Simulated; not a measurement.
C3H6O3 can be A, `O=C(O)CCO`, or B, `COCOC=O`.

Program: an electronic-structure code. Geometries: PBE0-D4/def2-TZVP. ΔE: electronic, gas phase. CBS: MP2 limit from def2 TZ/QZ plus the TZ coupled-cluster correction, frozen cores. DFT in def2-TZVPP. B3LYP here is the variant with VWN-RPA as its local correlation; programs differ in this. One conformer a species, not always the lowest.

(1) Which isomer does CCSD(T)/CBS put lower? Give the gap. (Estimate.)

(2) Give E(B) − E(A) in kcal/mol with CCSD(T)/def2-TZVPP, r2SCAN-D4, PBE0-D4, PBE-D4, CCSD/def2-TZVPP, B2PLYP, B3LYP. (Estimate.)

Largest T1 diagnostic: 0.014.

Answers

(1) Computed: A, by 22.0 kcal/mol.

(2) The program gave: CCSD(T)/def2-TZVPP 20.8, r2SCAN-D4 20.4, PBE0-D4 21.7, PBE-D4 20.3, CCSD/def2-TZVPP 21.0, B2PLYP 19.7, B3LYP 18.7. None reverses the order clearly.

From PBE to PBE0 (25 % exact exchange), in def2-TZVPP and without D4, E(B) − E(A) moves by +1.5 kcal/mol. In def2-TZVPP, CCSD(T) changes the Hartree–Fock value by +2.3 kcal/mol (the triples alone add −0.2 kcal/mol) and MP2 changes it by +3.9 kcal/mol.

Wall-clock times of runs on species here (12 atoms): PBE-D4/def2-TZVPP single point (2 runs), 2.5 s each; CCSD(T)/def2-TZVPP single point (2 runs), 4.1 to 4.9 min each. They ran on 4 threads of Arm Neoverse V2 (where recorded). Some hosts were shared, so the times are rough. The program was a development build.
